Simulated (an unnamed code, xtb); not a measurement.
One start relaxed at several levels (xtb for GFN2-xTB, else the unnamed code in def2-TZVP; correlated levels with the program's default frozen cores; the unnamed code runs restricted): methane (intended: SMILES C), every atom displaced at random, sigma 0.10 A.

```xyz
5

C      0.0093    -0.0449    -0.0279
H     -0.0500    -1.0278    -0.0963
H     -1.0474     0.2574     0.3694
H      0.5061     0.2413     0.7187
H      0.5821     0.5739    -0.9639
```
Charge 0, spin multiplicity 1.

Bonds are judged by distance (1.2 times the sum of covalent radii, 1.32 for bridging hydrogen, 1.5 where pieces are held stiffly; atoms across a flat four-ring of two O, N, S or halogen bridges, and doubly bridged s-block atoms, are not joined).

| level | first stationary point | lowering from it (kcal/mol) | final structure | point group | C–H bonds (Å) | lowest mode (cm⁻¹) | rough cost (core-s, shared machine) |
|---|---|---|---|---|---|---|---|
| GFN2-xTB | minimum | 0.0 | same bonds | Td | 1.082 | 1386 | - |
| HF | minimum | 0.0 | same bonds | Td | 1.083 | 1453 | 2 |
| MP2 | minimum | 0.0 | same bonds | Td | 1.088 | 1358 | 7 |
| CCSD(T) | minimum | 0.0 | same bonds | Td | ___ | ___ | 20 |

### Question
Estimate the withheld CCSD(T) entries.

### Answer

- CCSD(T), C–H bonds (Å): 1.091
- CCSD(T), lowest mode (cm⁻¹): 1354
